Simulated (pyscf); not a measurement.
9 silicon, germanium or tin steps of one kind (multi-bond step, closed-shell): barrier in kcal/mol, from the separated reactants or the lowest minimum found. Structures and frequencies: ωB97X-D3(BJ)/def2-SVP in PySCF. Functionals in def2-TZVP; the last column is ωB97M-D3(BJ)/def2-TZVP. Rows were drawn at random from the steps of this kind and element class whose saddle was verified and whose references are stable.

| step | PBE | PBE0-D3(BJ) | M06-2X | ωB97M-D3(BJ) |
|---|---|---|---|---|
| cyclic H₈Si₅ (SMILES [Si]1[SiH2][SiH2][SiH2][SiH2]1) [singlet] + H₂ -> cyclic H₁₀Si₅ (SMILES [SiH2]1[SiH2][SiH2][SiH2][SiH2]1) | 13.0 | 14.2 | 21.1 | 20.9 |
| CH₄ + H₂C=SiH₂ + H₂ -> H₃C–CH₂–SiH₃ + H₂ | 58.2 | 63.5 | 74.6 | 73.3 |
| SnH₂ [singlet] + H₂ + H₂ → SnH₄ + H₂ | 30.2 | 33.4 | 45.4 | 42.0 |
| SnH₂ [singlet] + H₂ + HCl → SnH₄ + HCl | 9.9 | 12.9 | 20.4 | 22.8 |
| F–GeH: [singlet] + H₂ + H₂ → F–GeH₃ + H₂ | 24.4 | 27.0 | 38.6 | 36.4 |
| HS–GeH: [singlet] + H₂ + H₂ → HS–GeH₃ + H₂ | 28.8 | 31.3 | 43.1 | 40.3 |
| :HSn–SnH₃ [singlet] + H₂ -> H₃Sn–SnH₃ | 26.1 | 29.8 | 35.9 | 37.4 |
| F–Ge:–F [singlet] + H₂ + H₂ → F–GeH₂–F + H₂ | 36.2 | 38.6 | 50.1 | 48.0 |
| Cl–GeH: [singlet] + H₂ + H₂ → Cl–GeH₃ + H₂ | 28.7 | 31.2 | 43.3 | 40.1 |

Differences from the last column (kcal/mol): PBE: mean -11.7, median -11.8, mean size 11.7, lower in 9 of 9; PBE0-D3(BJ): mean -8.8, median -9.0, mean size 8.8, lower in 9 of 9; M06-2X: mean +1.3, median +2.1, mean size 2.1, lower in 2 of 9. PBE is closest for row 1 (7.8 kcal/mol apart) and farthest for row 2 (15.1 kcal/mol). PBE, r²SCAN and M06-2X carry no added dispersion term. The last column is a level with limits of its own. Each barrier is that of the saddle found. Elements up to Kr have no core potential and no relativistic terms here. Elements past Kr carry the def2 core potentials, without spin-orbit coupling.
